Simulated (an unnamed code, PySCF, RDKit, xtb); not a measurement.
**CH4BSi: a search for the lowest isomer**

Task: start from the formula CH4BSi (odd number of electrons), draw up candidate structures, narrow them down in stages, and characterise the one that lies lowest at 200 K.

The funnel: GFN2-xTB relaxations, single points with a density functional, relaxations at B3LYP/6-31G*, harmonic vibrations, and a last energy at a higher level. All values are calculated.

3 further runs of the same task are left out: 3 set aside as unsound or not needed.

### Step 1. Drawing up candidates

A program enumerates the bonding patterns with one Lewis structure each (two rings at most, one unusual centre or charged pair), with their diastereomers. O–O, O–halogen and N–halogen bonds and N–N–N chains are not drawn. That gives 25 candidates.

c009 [B]=C[SiH3]; c049 B=[C][SiH3]; c085 B[SiH]=[CH]; c093 [CH]=[BH-][SiH2+]; c135 [CH]=B[SiH3]; c159 B1[CH][SiH2]1; c176 [B]=[SiH]C; c285 [BH3-][C+]=[SiH]; c334 B=[Si]C; c411 B=C[SiH2]; c414 [CH2]B[SiH]; c432 [B]1C[SiH2]1; c551 [BH][SiH2][CH]; c559 B1C[SiH]1; c566 B[Si]=C; c587 B[C]=[SiH2]; c671 [BH2-]1[CH][SiH+]1; c717 [BH3-][Si+]=[CH]; c725 [B][SiH2][CH2]; c744 BC=[SiH]; c757 [BH]C[SiH]; c863 [BH][SiH]=C; c887 [B]C[SiH2]; c917 CB=[SiH]; c968 C=B[SiH2].

Candidates are built by distance geometry, with a force field where one applies, in up to four conformers (letters a to d). 14 starts with atoms placed at random are added, to find patterns that the rules miss.

### Step 2. Search with GFN2-xTB

All 39 starts are relaxed the same way. One of them, c411a (enumerated, embedded by distance geometry and UFF), in full:

The input, start.xyz:

```xyz
7
c411a
C     -2.199444     0.405291    -1.186704
B     -2.196453     1.627778    -0.232281
Si    -1.990101    -1.443943    -1.276572
H      0.480350     0.827310    -2.339442
H     -2.399563     0.932685    -2.082389
H     -0.848616    -1.697759    -2.125939
H     -1.684183    -1.905025     0.096975
```

Run with:

```sh
$ xtb start.xyz --gfn 2 --opt --uhf 1
```

What it wrote, shortened:

```text
* xtb version 6.7.1
[...]
          :  # basis functions                  22          :
[...]
          :  # electrons                        15          :
[...]
          :  Hamiltonian                  GFN2-xTB          :
[...]
          :  net charge                          0          :
          :  unpaired electrons                  1          :
[...]
   *** convergence criteria satisfied after 23 iterations ***
[...]
   *** GEOMETRY OPTIMIZATION CONVERGED AFTER 28 ITERATIONS ***
[...]
   *** convergence criteria satisfied after 3 iterations ***
[...]
         ::                     SUMMARY                     ::
         :::::::::::::::::::::::::::::::::::::::::::::::::::::
         :: total energy              -6.970402071478 Eh    ::
         :: gradient norm              0.000410949636 Eh/a0 ::
         :: HOMO-LUMO gap              2.227277699852 eV    ::
         ::.................................................::
         :: SCC energy                -7.075511827562 Eh    ::
         :: -> isotropic ES            0.022542618343 Eh    ::
         :: -> anisotropic ES          0.003303399642 Eh    ::
         :: -> anisotropic XC          0.002700788723 Eh    ::
         :: -> dispersion             -0.003857183197 Eh    ::
         :: repulsion energy           0.105109756084 Eh    ::
         :: add. restraining           0.000000000000 Eh    ::
         :: total charge               0.000000000000 e     ::
         :::::::::::::::::::::::::::::::::::::::::::::::::::::
[...]
         8        1.0000           -0.3079498              -8.3797 (HOMO)
         9                         -0.2260988              -6.1525 (LUMO)
[...]
          | TOTAL ENERGY               -6.970402071478 Eh   |
          | GRADIENT NORM               0.000410949636 Eh/α |
          | HOMO-LUMO GAP               2.227277699852 eV   |
           -------------------------------------------------
[...]
```

### Step 3. The minima found

37 of the 39 relaxations converged; 15 ended on a minimum already found. 22 distinct structures remain:

| label | start | SMILES after | spin | energy (kcal/mol) | note |
| --- | --- | --- | --- | --- | --- |
| c679 | random and drawn | B[Si]=C | doublet | 0.0 |  |
| c583 | random and drawn | C=B[SiH2] | doublet | 1.8 |  |
| c725a | drawn | C=B[SiH2] | doublet | 2.1 | bonds changed |
| c744a | drawn | BC=[SiH] | doublet | 5.0 |  |
| c587a | drawn | B[C]=[SiH2] | doublet | 5.5 |  |
| c164 | random and drawn | B1[CH][SiH2]1 | doublet | 6.8 |  |
| c671a | drawn | BC=[SiH] | doublet | 7.0 | bonds changed |
| c414a | drawn | [CH2]B[SiH] | doublet | 10.5 |  |
| c096 | random | B=C[SiH2] | doublet | 10.6 |  |
| c549 | random and drawn | B1C[SiH]1 | doublet | 15.4 |  |
| c917a | drawn | CB=[SiH] | doublet | 19.3 |  |
| c717a | drawn | [BH3][Si][CH] ‡ | doublet | 22.4 |  |
| c135a | drawn | [CH]=B[SiH3] | doublet | 25.2 |  |
| c812 | random and drawn | [B]=C[SiH3] | doublet | 35.6 |  |
| c432a | drawn | [B]1C[SiH2]1 | doublet | 37.1 |  |
| c368 | random and drawn | B[SiH]=[CH] | doublet | 38.6 |  |
| c241 | random and drawn | [BH][SiH]=C | doublet | 38.7 |  |
| c285a | drawn | [BH3-][C+]=[SiH] | doublet | 41.6 |  |
| c757a | drawn | [BH]C[SiH] | doublet | 42.1 |  |
| c627 | random | [BH]C[SiH] | doublet | 42.9 |  |
| c176a | drawn | [B]=[SiH]C | doublet | 51.2 |  |
| c049a | drawn | [B][C][SiH3].[H] | doublet | 115.5 | fell apart |

‡ marks the bonded skeleton alone, with all bonds drawn single: no Lewis structure was assigned that passes a check against the bond lengths.

GFN2-xTB has no spin polarisation, so it can't rank spin states and is rough for open shells.

### Step 4. Screening with a density functional

A choice of the minima (the low ones first, few conformers of a pattern, up to a cap) and the lowest that fell apart get a single point at r2SCAN-D4/def2-SVP on the tight-binding geometry, and one at HF/STO-3G for comparison. The first, c679:

The input, input.yaml:

```yaml
crystal:
  periodic: [false, false, false]
  atoms:
    - {symbol: C, position_ang: [-1.249606, 0.660093, 1.674474]}
    - {symbol: B, position_ang: [1.175207, 0.354668, -0.999066]}
    - {symbol: Si, position_ang: [-0.074248, 0.511047, 0.382251]}
    - {symbol: H, position_ang: [-0.969379, 0.789212, 2.708949]}
    - {symbol: H, position_ang: [1.564071, 1.312743, -1.568730]}
    - {symbol: H, position_ang: [1.586622, -0.703606, -1.322568]}
    - {symbol: H, position_ang: [-2.314737, 0.627203, 1.500530]}
basis:
  gaussian:
    orbitals: def2-SVP
magnetization:
  spin_polarized: true
  initial_magnetization: 1
hamiltonian:
  xc: {name: r2SCAN}
  dispersion: d4
scf:
  lower_state_search: "off"
```

Run with:

```sh
$ dft run input.yaml --threads 1 --pin off --max-ram 2610MiB --events-out events.jsonl --progress --plain --runs-dir runs
```

What it wrote, shortened:

```text
Warning: RAYON_NUM_THREADS=1 ignored (pool sized by the plan → 1); use --threads N
Functional definition: r2SCAN
  name "r2SCAN"
[...]
740 factors; their error is unknown
[...]
mean field -9646.69445853 eV, -354.5094825867 hartree, gradient 3.5e-6 eV, S^2 0.762036; 0 other end points of the search recorded, 0 dependent functions left out
reference -9646.69446891 eV, -354.5094829680 hartree; 15, 14 occupied and 51, 52 virtual orbitals, 740 factors
Total energy: -9646.72021985 eV, -354.5104292977 hartree
Checks for a lower state left out: stability, starts, cluster_reference, orbital_swaps, neighbouring_geometries, increment
```

It took 5.4 s on 1 thread of Intel Xeon at 2.50GHz (Skylake/Cascade Lake), shared host.

Relative energies in kcal/mol, each column from its lowest structure that stays in one piece:

| label | SMILES | spin | GFN2-xTB | HF/STO-3G | r2SCAN-D4/def2-SVP |
| --- | --- | --- | --- | --- | --- |
| c164 | B1[CH][SiH2]1 | doublet | 6.8 | 20.7 | 0.0 |
| c583 | C=B[SiH2] | doublet | 1.8 | 12.2 | 0.7 |
| c096 | B=C[SiH2] | doublet | 10.6 | 4.7 | 0.8 |
| c725a | C=B[SiH2] | doublet | 2.1 | 12.4 | 1.1 |
| c744a | BC=[SiH] | doublet | 5.0 | 0.0 | 3.4 |
| c671a | BC=[SiH] | doublet | 7.0 | 1.2 | 5.0 |
| c549 | B1C[SiH]1 | doublet | 15.4 | 24.5 | 9.9 |
| c917a | CB=[SiH] | doublet | 19.3 | 28.2 | 11.5 |
| c679 | B[Si]=C | doublet | 0.0 | 23.2 | 12.9 |
| c587a | B[C]=[SiH2] | doublet | 5.5 | 12.9 | 17.0 |
| c414a | [CH2]B[SiH] | doublet | 10.5 | 26.4 | 24.9 |
| c717a | [BH3][Si][CH] ‡ | doublet | 22.4 | 41.1 | 44.8 |
| c049a | [B][C][SiH3].[H] | doublet | 115.5 | 122.1 | 125.4 |

‡ marks the bonded skeleton alone, with all bonds drawn single: no Lewis structure was assigned that passes a check against the bond lengths.

(Part 1 of 3 ends here.)
